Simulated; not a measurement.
in.yaml

```yaml
crystal:
  periodic: [false, false, false]
  atoms:
    - {symbol: Zr, position_ang: [0.000000, -0.167211, 1.782454]}
    - {symbol: O, position_ang: [0.000000, -0.269927, -0.551131]}
    - {symbol: H, position_ang: [0.000000, 0.437138, -1.231323]}
basis:
  gaussian: {orbitals: def2-SVP}
total_charge: 1
magnetization: {spin_polarized: false, initial_magnetization: 4}
correlation: {active_space: {ras: {orbitals: [3, 4, 38], electrons: 30, max_holes: 2, max_particles: 2}, fixed_orbitals: true}}
scf: {lower_state_search: light}
output: {forces: true}
```

```sh
$ dft run in.yaml --threads 1 --pin off --events-out ev --progress --plain --max-ram 2393MiB
```

(1) What does the program do with this input?

## Answers

(1) Stopped by an error. The input was made wrong on purpose (electron count of the space is wrong), so the run isn't a sound calculation of what was asked.
```
511 factors; integrals over basis functions are off by at most 7.6e-4 eV
mean field evaluation 1: about -3304.7441 eV, gradient 3.5e1 eV
mean field evaluation 2: about -3304.8418 eV, gradient 3.5e1 eV
mean field evaluation 4: about -3308.1151 eV, gradient 2.3e0 eV
mean field evaluation 8: about -3308.1694 eV, gradient 3.2e-1 eV
mean field evaluation 16: about -3308.4338 eV, gradient 1.3e0 eV
mean field evaluation 32: about -3307.2191 eV, gradient 9.2e0 eV
mean field evaluation 64: about -3308.5437 eV, gradient 1.2e-2 eV
mean field evaluation 96: about -3308.6348 eV, gradient 2.2e-2 eV
mean field evaluation 128: about -3308.5452 eV, gradient 1.0e-1 eV
mean field evaluation 160: about -3308.6383 eV, gradient 2.1e-1 eV
mean field evaluation 192: about -3308.4951 eV, gradient 1.1e0 eV
mean field evaluation 224: about -3308.6519 eV, gradient 4.1e-2 eV
mean field evaluation 256: about -3308.6362 eV, gradient 9.7e-2 eV
mean field evaluation 288: about -3307.9399 eV, gradient 2.3e0 eV
mean field evaluation 320: about -3308.4833 eV, gradient 1.6e-2 eV
mean field evaluation 352: about -3304.9712 eV, gradient 3.4e1 eV
mean field evaluation 384: about -3307.1176 eV, gradient 1.8e0 eV
mean field evaluation 416: about -3308.4831 eV, gradient 3.9e-2 eV
mean field evaluation 448: about -3308.1743 eV, gradient 2.3e-1 eV
mean field evaluation 480: about -3308.1701 eV, gradient 4.5e-3 eV
mean field evaluation 512: about -3308.6369 eV, gradient 1.6e-2 eV
mean field -3308.63714130 eV, -121.5901722679 hartree, gradient 5.2e-6 eV, S^2 6.000000; 26 other end points of the search recorded, 0 dependent functions left out
reference -3308.63714130 eV, -121.5901722679 hartree; 12, 8 occupied and 38, 42 virtual orbitals, 511 factors
Error: 30 electrons in 45 orbitals form no window around the highest filled level of the reference
```

The run behind this (3 atoms in its input) lasted 3.1 s of wall time on one thread of AMD EPYC 9R45. The host was shared, so the time is rough. The program was a development build.
